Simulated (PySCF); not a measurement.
Atom-mapped SMILES (the numbers label the heavy atoms): `[CH2:1]=[CH:2][O:3][CH2:4][CH3:5]` (H(Xn): hydrogen on atom n). Ha(C1) is cis to O3; Hb(C1) is trans to O3.

PySCF calculation with geometry from PBE0-D3(BJ)/def2-SVP and shieldings: GIAO B3LYP/pcSseg-2; rapidly exchanging positions averaged, one conformer, gas phase, non-relativistic.

Chemical shifts δ = σref − σ; 13C (179.19 ppm), 1H (31.39 ppm) against TMS; H2O for 17O (325.85 ppm), all at this level.

| atoms | nucleus | count | δ (ppm) |
| --- | --- | --- | --- |
| O3 | 17O | 1 | ? |
| Hb(C1) | 1H | 1 | 3.99 |
| H(C2) | 1H | 1 | 6.85 |
| H(C5) | 1H | 3 | 1.31 |
| C4 | 13C | 1 | ? |
| Ha(C1) | 1H | 1 | 4.01 |
| C5 | 13C | 1 | 17.1 |
| H(C4) | 1H | 2 | 3.57 |
| C1 | 13C | 1 | 87.5 |
| C2 | 13C | 1 | ? |

**Question.** Fill in the missing shifts.

**Answer.** 
- C2: 164.3 ppm, alkene carbon bearing oxygen; an sp2 carbon further deshielded by the attached heteroatom
- C4: 66.2 ppm, sp3 CH2 bonded to O; the inductive effect lowers its shielding
- O3: 149.8 ppm, ether oxygen

Shifts are as computed. Against solution values, carbons near 30 ppm lie about +3 ppm off and those near 130 ppm about +8 ppm. Of 1211 compounds with measured shifts, 218 miss one by over three times the rms of a fit or turn the order of signals round; such compounds aren't used in these exercises. Experimental scales use liquid or dissolved standards, which lie at an offset from isolated H2O (liquid H2O: subtract about 36 ppm).

The B3LYP/pcSseg-2 NMR shielding run behind this (13 atoms in its input) needed 29 s of wall time on one thread (processor not recorded).
